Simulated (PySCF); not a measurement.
# AlH2F (SMILES [H][Al]([H])[F]): B2PLYP/STO-3G

Aim: the vertical singlet–triplet gap of AlH2F at B2PLYP/STO-3G, from 2 runs. Input form: a Python script.

The calculation is run with PySCF 2.14.0.

9 further runs of the same task are left out: 9 set aside as unsound or not needed.

## Step 1: The structure to begin with

AlH2F: 4 atoms, total charge 0, spin state singlet. SMILES: `[H][Al]([H])[F]`. Geometry: a GFN2-xTB relaxation, a rough one for these elements and not checked as a minimum.

Bond lengths: Al1–F4 1.642 Å, Al1–H2 1.528 Å, Al1–H3 1.528 Å. Angles: H2–Al1–F4 119.2°, H3–Al1–F4 119.2°, H2–Al1–H3 121.7°.

## Step 2: The energy at B2PLYP/STO-3G

Input file job.py:

```python
# AlH2F
from pyscf import gto, dft, mp

mol = gto.Mole()
mol.atom = [
    ('Al', (0.019600, 0.032680, 0.000940)),
    ('H', (1.546910, -0.017870, 0.014080)),
    ('H', (-0.738990, 1.358820, -0.019420)),
    ('F', (-0.827520, -1.373630, 0.004400)),
]
mol.max_memory = 1860
mol.basis = 'sto-3g'
mol.charge = 0
mol.spin = 0
mol.verbose = 3
mol.build()

mf = dft.RKS(mol)
mf.xc = '0.53*HF + 0.47*B88, 0.73*LYP'
mf.grids.level = 5
mf.conv_tol = 1e-10
mf.kernel()
if not mf.converged:
    mf = mf.newton().run(mf.mo_coeff, mf.mo_occ)

pt = mp.MP2(mf, frozen=6).run()
e_final = mf.e_tot + 0.27 * pt.e_corr
print('PT2 part  %.8f' % (0.27 * pt.e_corr))
print(f'total energy: {e_final:.8f} hartree')
```

Run with:

```console
$ OMP_NUM_THREADS=1 python job.py
```

The program printed:

```text
converged SCF energy = -338.847326754094
E(RMP2) = -338.917801405755  E_corr = -0.0704746516601072
E(SCS-RMP2) = -338.922996623611  E_corr = -0.0756698695165228
PT2 part  -0.01902816
total energy: -338.86635491 hartree
```

Wall time 1.8 s (1 thread of Arm Neoverse V2, shared host); peak memory 0.18 GiB.

## Step 3: The triplet at the same level

Input file input.py:

```python
from pyscf import gto, dft, mp

mol = gto.M(
    atom='''
Al     0.019600     0.032680     0.000940
H      1.546910    -0.017870     0.014080
H     -0.738990     1.358820    -0.019420
F     -0.827520    -1.373630     0.004400
''',
    max_memory=1860,
    spin=2,
    basis='sto-3g',
    verbose=3,
)

myscf = dft.UKS(mol, xc='0.53*HF + 0.47*B88, 0.73*LYP')
myscf.conv_tol = 1e-10
myscf.grids.level = 5
myscf.kernel()
if not myscf.converged:
    myscf = myscf.newton().run(myscf.mo_coeff, myscf.mo_occ)

pt = mp.MP2(myscf, frozen=6).run()
etot = myscf.e_tot + 0.27 * pt.e_corr
print('PT2 part  %.8f' % (0.27 * pt.e_corr))
print('Final energy', etot)
```

Run with:

```console
$ OMP_NUM_THREADS=1 python input.py
```

The program printed:

```text
WARN: HOMO 0.118870715213396 >= LUMO -0.335979086928131

WARN: HOMO 0.104295177465338 >= LUMO 0.00730070556483098

WARN: HOMO 0.0691785789067028 >= LUMO -0.0880145777901408

WARN: HOMO 0.0664775796944328 >= LUMO -0.0607447532314742

WARN: HOMO 0.0677415288841391 >= LUMO -0.0604017119555295

WARN: HOMO 0.0681168541984035 >= LUMO -0.0605877017213436

WARN: HOMO 0.0686515662179661 >= LUMO -0.0609937909324919

WARN: HOMO 0.0684200685132353 >= LUMO -0.0613051592058994

WARN: HOMO 0.0683950237821376 >= LUMO -0.0612680699111796

WARN: HOMO 0.0683936277877433 >= LUMO -0.061291251904896

WARN: HOMO 0.0683948220499322 >= LUMO -0.0613020535023119

WARN: HOMO 0.068394642441208 >= LUMO -0.0613011599852444

WARN: HOMO 0.0683946697511701 >= LUMO -0.0613012265376459

converged SCF energy = -338.556015088762  <S^2> = 2.0038806  2S+1 = 3.0025859
E(UMP2) = -338.624865092231  E_corr = -0.0688500034688609
E(SCS-UMP2) = -338.626830292697  E_corr = -0.0708152039348306
PT2 part  -0.01858950
Final energy -338.5746045896989
```

It took 3.6 s on 1 thread of Arm Neoverse V2, shared host; peak memory 0.19 GiB.

## Step 4: Summary of results

At B2PLYP/STO-3G, 6 core orbitals frozen:

| quantity | value |
| --- | --- |
| singlet: total energy | -338.86635 Eh |
| singlet: dipole moment (SCF part) | 0.39 D |
| singlet: HOMO energy (SCF part's orbitals) | -6.22 eV |
| singlet: LUMO energy (SCF part's orbitals) | 6.49 eV |
| singlet: HOMO–LUMO gap (SCF part's orbitals) | 12.71 eV |
| triplet: total energy | -338.57460 Eh |
| triplet: dipole moment (SCF part) | 1.40 D |
| triplet: ⟨S²⟩ | 2.004 |
| vertical energy of the triplet above the singlet | 7.939 eV |

At this shape the triplet lies 7.94 eV (183 kcal/mol) above the singlet. In a minimal basis such a difference can be off by several eV, whatever the method.
